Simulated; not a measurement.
in.yaml

```yaml
crystal:
  periodic: [false, false, false]
  atoms:
    - {symbol: Sb, position_ang: [0.000000, -0.023094, 0.000000]}
    - {symbol: H, position_ang: [0.000000, 1.394876, -0.920840]}
    - {symbol: H, position_ang: [0.000000, 1.394876, 0.920840]}
basis:
  gaussian: {orbitals: def2-SVP}
total_charge: 1
correlation: {method: sc_nevpt2, electrons: valence, active_space: {window: {electrons: 4, orbitals: 4}}}
magnetization: {spin_polarized: true, initial_magnetization: 2}
```

```sh
$ dft run in.yaml --threads 1 --pin off --events-out ev --progress --plain --max-ram 2393MiB
```

Q: One thing in this input was set wrong on purpose, beside settings that are merely unusual. What is the gravest fault, and what does the program do?

A: Active space on unrestricted orbitals. How the run ends: refused.
```
Error: invalid value for `correlation.active_space`: it starts from restricted Hartree–Fock orbitals; set hamiltonian.xc: hf without magnetization.spin_polarized
```

The calculation behind this (3 atoms in its input) lasted 0.03 s of wall time on one thread of Arm Neoverse V1. The host was shared with other jobs. The program was a development build.
